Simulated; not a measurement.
Reaction: C3H5N (SMILES [C-]#[N+]CC) → CH3 (SMILES [CH3], doublet) + C2H2N (SMILES [C-]#[N+][CH2], doublet) (the C-C bond breaks)
Each species at its own B3LYP-D3(BJ)/def2-TZVP minimum.

Total energies in hartree. Open shells are spin-unrestricted; no spin-orbit coupling. Cores are frozen in correlated methods. No relativity. The UHF reference of C2H2N ([C-]#[N+][CH2], doublet) is spin-contaminated (<S^2> up to 0.08 over the pure value in the sets run).

```tsv
species	HF/cc-pVTZ	CCSD(T)/cc-pVTZ	HF/cc-pVQZ	CCSD(T)/cc-pVQZ	CCSD(T)/cc-pVDZ	CCSDT(Q)/cc-pVDZ
1: C3H5N (SMILES [N+](CC)#[C-])	-170.99349	-171.73120	-171.00491	-171.78089	-171.55987	-171.56222
2: CH3 (SMILES [CH3], doublet)	-39.57748	-39.76098	-39.58026	-39.77245	-39.71583	-39.71634
3: C2H2N (SMILES [CH2][N+]#[C-], doublet)	-131.31713	-131.82555	-131.32595	-131.86225	-131.70180	-131.70412
```

Question: Work out the bond dissociation energy (enthalpy at 298 K, B3LYP-D3(BJ) rigid-rotor harmonic-oscillator terms) in kcal/mol: take Hartree-Fock from cc-pVQZ, extrapolate the CCSD(T) correlation energy as X^-3 (X = 3, 4), and add CCSDT(Q) - CCSD(T) in cc-pVDZ. The further terms named in the bracket sum to -0.01058 hartree. 1 hartree = 627.51 kcal/mol.

Answer: 
Species 1: correlation (64·(-0.77598) - 27·(-0.73771))/37 = -0.80391; step -0.00235; E1 = -171.00491 + (-0.80391) + (-0.00235) = -171.81117
Species 2: correlation (64·(-0.19219) - 27·(-0.18350))/37 = -0.19853; step -0.00051; E2 = -39.58026 + (-0.19853) + (-0.00051) = -39.77930
Species 3: correlation (64·(-0.53630) - 27·(-0.50842))/37 = -0.55664; step -0.00232; E3 = -131.32595 + (-0.55664) + (-0.00232) = -131.88491
-1·E1 +1·E2 +1·E3 -0.01058 = 0.13638 hartree = 85.6 kcal/mol.
